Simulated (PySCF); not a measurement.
# UCCSD(T)/ANO-RCC-MB (sfX2C) run of C2H3F2 (SMILES [CH2]C(F)F)

Aim: the vertical ionisation energy of C2H3F2 at UCCSD(T)/ANO-RCC-MB (sfX2C), from 2 runs. The job is set up through a Python script.

Program for the calculation: PySCF 2.14.0.

**1. The molecule**

C2H3F2 has 7 atoms, charge 0, and is taken as a doublet. As SMILES, `[CH2]C(F)F`. The coordinates come from a PBE0-D4/def2-TZVP relaxation. This is one conformer, not always the lowest.

Bond lengths: C1–C2 1.473 Å, C2–F3 1.362 Å, C2–F4 1.361 Å, C1–H5 1.081 Å, C1–H6 1.081 Å, C2–H7 1.100 Å. Angles: C1–C2–F3 110.7°, C1–C2–F4 110.7°, F3–C2–F4 107.7°, C1–C2–H7 113.7°, F3–C2–H7 106.8°, F4–C2–H7 106.9°, C2–C1–H5 119.5°, C2–C1–H6 119.4°, H5–C1–H6 120.7°.

**2. A single-point energy at UCCSD(T)/ANO-RCC-MB (sfX2C)**

input.py reads:

```python
# [CH2]C(F)F
from pyscf import gto, cc

mol = gto.M(
    atom='''
C     -0.884392     1.404255    -0.047432
C      0.659136    -0.912927    -0.017952
F      0.944674    -1.784657     2.386346
F     -0.464495    -2.771094    -1.396319
H     -1.998196     1.848152    -1.700187
H     -0.710537     2.743315     1.484191
H      2.569461    -0.655546    -0.795386
''',
    basis='ano-rcc-mb',
    verbose=4,
    charge=0,
    max_memory=1860,
    unit='bohr',
    spin=1,
)

mf = mol.UHF()
mf = mf.x2c()
mf.conv_tol = 1e-10
mf.kernel()
if not mf.converged:
    mf = mf.newton().run(mf.mo_coeff, mf.mo_occ)

mycc = cc.CCSD(mf, frozen=4)
mycc.kernel()
e_t = mycc.ccsd_t()
energy = mycc.e_tot + e_t
print('Final energy', energy)
```

Started as:

```console
$ OMP_NUM_THREADS=1 python input.py
```

What it wrote:

```text
PySCF version 2.14.0

[INPUT] num. atoms = 7
[INPUT] num. electrons = 33
[INPUT] charge = 0
[INPUT] spin (= nelec alpha-beta = 2S) = 1
[INPUT] symmetry False subgroup None
[INPUT] Mole.unit = bohr
[INPUT] Symbol           X                Y                Z      unit          X                Y                Z       unit  Magmom
[INPUT]  1 C     -0.468000091920   0.743099744320  -0.025099933468 AA   -0.884392000000   1.404255000000  -0.047432000000 Bohr   0.0
[INPUT]  2 C      0.348799750097  -0.483100163634  -0.009499789290 AA    0.659136000000  -0.912927000000  -0.017952000000 Bohr   0.0
[INPUT]  3 F      0.499899952549  -0.944399813709   1.262799920570 AA    0.944674000000  -1.784657000000   2.386346000000 Bohr   0.0
[INPUT]  4 F     -0.245800168586  -1.466399794117  -0.738900193975 AA   -0.464495000000  -2.771094000000  -1.396319000000 Bohr   0.0
[INPUT]  5 H     -1.057399786152   0.977999920716  -0.899700214702 AA   -1.998196000000   1.848152000000  -1.700187000000 Bohr   0.0
[INPUT]  6 H     -0.375999987915   1.451699780375   0.785400053853 AA   -0.710537000000   2.743315000000   1.484191000000 Bohr   0.0
[INPUT]  7 H      1.359700205548  -0.346900003910  -0.420900145085 AA    2.569461000000  -0.655546000000  -0.795386000000 Bohr   0.0

[... 80 lines left out ...]
converged SCF energy = -276.341388780521  <S^2> = 0.76289971  2S+1 = 2.0128584
[... 1 line left out ...]
******** <class 'pyscf.cc.uccsd.UCCSD'> ********
CC2 = 0
CCSD nocc = (np.int64(13), np.int64(12)), nmo = (19, 19)
frozen orbitals 4
max_cycle = 50
direct = 0
conv_tol = 1e-07
conv_tol_normt = 1e-06
diis_space = 6
diis_start_cycle = 0
diis_start_energy_diff = 1e+09
Init t2, MP2 energy = -0.104515870129106
Init E_corr(UCCSD) = -0.104515870129189
cycle = 1  E_corr(UCCSD) = -0.127138995538019  dE = -0.0226231254  norm(t1,t2) = 0.0647241
cycle = 2  E_corr(UCCSD) = -0.135184094834818  dE = -0.0080450993  norm(t1,t2) = 0.0243784
cycle = 3  E_corr(UCCSD) = -0.139739077617337  dE = -0.00455498278  norm(t1,t2) = 0.011694
cycle = 4  E_corr(UCCSD) = -0.140115397009112  dE = -0.000376319392  norm(t1,t2) = 0.00342489
cycle = 5  E_corr(UCCSD) = -0.140087778562171  dE = 2.76184469e-05  norm(t1,t2) = 0.00175053
cycle = 6  E_corr(UCCSD) = -0.14011423162763  dE = -2.64530655e-05  norm(t1,t2) = 0.0003842
cycle = 7  E_corr(UCCSD) = -0.140117614683474  dE = -3.38305584e-06  norm(t1,t2) = 0.00014638
cycle = 8  E_corr(UCCSD) = -0.140117764399337  dE = -1.49715862e-07  norm(t1,t2) = 6.48544e-05
cycle = 9  E_corr(UCCSD) = -0.140117083800118  dE = 6.80599219e-07  norm(t1,t2) = 3.14652e-05
cycle = 10  E_corr(UCCSD) = -0.140116924987244  dE = 1.58812874e-07  norm(t1,t2) = 1.14444e-05
cycle = 11  E_corr(UCCSD) = -0.14011678745476  dE = 1.37532484e-07  norm(t1,t2) = 4.44959e-06
cycle = 12  E_corr(UCCSD) = -0.140116701067552  dE = 8.63872082e-08  norm(t1,t2) = 1.4447e-06
cycle = 13  E_corr(UCCSD) = -0.140116612447787  dE = 8.86197652e-08  norm(t1,t2) = 7.53853e-07
UCCSD converged
E(UCCSD) = -276.4815053929689  E_corr = -0.1401166124477865
UCCSD(T) correction = -0.00236830736650127
Final energy -276.48387370033544
```

Wall time 1.6 s (1 thread of AMD EPYC 9R45 (Zen 5), shared host); peak memory 0.14 GiB.

**3. The singlet cation**

input.xyz reads:

```xyz
7

C     -0.468000     0.743100    -0.025100
C      0.348800    -0.483100    -0.009500
F      0.499900    -0.944400     1.262800
F     -0.245800    -1.466400    -0.738900
H     -1.057400     0.978000    -0.899700
H     -0.376000     1.451700     0.785400
H      1.359700    -0.346900    -0.420900
```

job.py reads:

```python
from pyscf import gto, scf, cc

system = gto.M(
    atom='input.xyz',
    max_memory=1860,
    spin=0,
    basis='ano-rcc-mb',
    verbose=3,
    charge=1,
)

calc0 = scf.RHF(system)
calc0 = calc0.x2c()
calc0.conv_tol = 1e-10
calc0.kernel()
if not calc0.converged:
    calc0 = calc0.newton().run(calc0.mo_coeff, calc0.mo_occ)

mycc = cc.CCSD(calc0, frozen=4)
mycc.kernel()
e_t = mycc.ccsd_t()
e_final = mycc.e_tot + e_t
print('E = %.10f Eh' % e_final)
```

Started as:

```console
$ OMP_NUM_THREADS=1 python job.py
```

What it wrote:

```text
converged SCF energy = -275.916308739884
E(CCSD) = -276.0677673686772  E_corr = -0.1514586287929869
CCSD(T) correction = -0.00337185858360554
E = -276.0711392273 Eh
```

Wall time 1.6 s (1 thread of AMD EPYC 9R45 (Zen 5), shared host); peak memory 0.13 GiB.

**4. Results**

At UCCSD(T)/ANO-RCC-MB (sfX2C), 4 core orbitals frozen:

```
                                                                  quantity          value
                                              doublet C2H3F2: total energy  -276.48387 Eh
                      doublet C2H3F2: dipole moment (Hartree–Fock density)         2.61 D
doublet C2H3F2: HOMO energy (Hartree–Fock orbitals) (highest over α and β)      -13.06 eV
 doublet C2H3F2: LUMO energy (Hartree–Fock orbitals) (lowest over α and β)        2.94 eV
               doublet C2H3F2: correlation energy (4 core orbitals frozen)     -142.5 mEh
                                            doublet C2H3F2: (T) correction      -2.37 mEh
                         doublet C2H3F2: ⟨S²⟩ of the reference determinant          0.763
                                             doublet C2H3F2: T1 diagnostic          0.008
                                              singlet cation: total energy  -276.07114 Eh
                       singlet cation: HOMO energy (Hartree–Fock orbitals)      -22.94 eV
                       singlet cation: LUMO energy (Hartree–Fock orbitals)       -9.95 eV
                     singlet cation: HOMO–LUMO gap (Hartree–Fock orbitals)       12.99 eV
               singlet cation: correlation energy (4 core orbitals frozen)     -154.8 mEh
                                            singlet cation: (T) correction      -3.37 mEh
                                             singlet cation: T1 diagnostic          0.014
                        vertical ionisation energy (to the singlet cation)      11.231 eV
```

**Reading.** The vertical ionisation energy comes to 11.23 eV (259 kcal/mol). Only the singlet of the ionised species was computed; a triplet could lie lower. In a minimal basis such a difference can be off by several eV, whatever the method. The triples (doublet C2H3F2) make up 1.7 % of the correlation energy. The triples (singlet cation) make up 2.2 % of the correlation energy.
